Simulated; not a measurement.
```yaml
crystal:
  periodic: [false, false, false]
  atoms:
    - {symbol: N, position_ang: [-1.309006, -0.178672, 0.257156]}
    - {symbol: C, position_ang: [-0.107939, 0.170264, 0.561058]}
    - {symbol: S, position_ang: [0.288492, 0.947205, 2.001303]}
    - {symbol: C, position_ang: [1.019712, 0.010447, -0.430160]}
    - {symbol: F, position_ang: [0.550404, -0.605560, -1.661621]}
    - {symbol: Xx, position_ang: [-1.398314, -0.697945, -0.671752]}
    - {symbol: H, position_ang: [-2.052138, -0.191593, 0.855830]}
    - {symbol: H, position_ang: [1.779873, -0.543469, -0.036452]}
    - {symbol: H, position_ang: [1.315580, 1.037992, -0.821233]}
basis:
  gaussian: {orbitals: cc-pVDZ, final_grid: {core_spheres: 20, valence_spheres: 16, degree: 47}}
hamiltonian: {xc: {name: wB97X}}
output: {forces: true}
```

```sh
$ dft run in.yaml --threads 2 --pin off --events-out ev --progress --plain --max-ram 4352MiB
```

How does the program answer? (Best estimate.)

Computed: The program refused the input.
```
Error: YAML parse error: error: line 9 column 16: `Xx` is not an element symbol (H … Og, case-exact)
  --> <input>:9:16
   |
 7 |     - {symbol: C, position_ang: [1.019712, 0.010447, -0.430160]}
 8 |     - {symbol: F, position_ang: [0.550404, -0.605560, -1.661621]}
 9 |     - {symbol: Xx, position_ang: [-1.398314, -0.697945, -0.671752]}
   |                ^ `Xx` is not an element symbol (H … Og, case-exact)
10 |     - {symbol: H, position_ang: [-2.052138, -0.191593, 0.855830]}
11 |     - {symbol: H, position_ang: [1.779873, -0.543469, -0.036452]}
   |
```
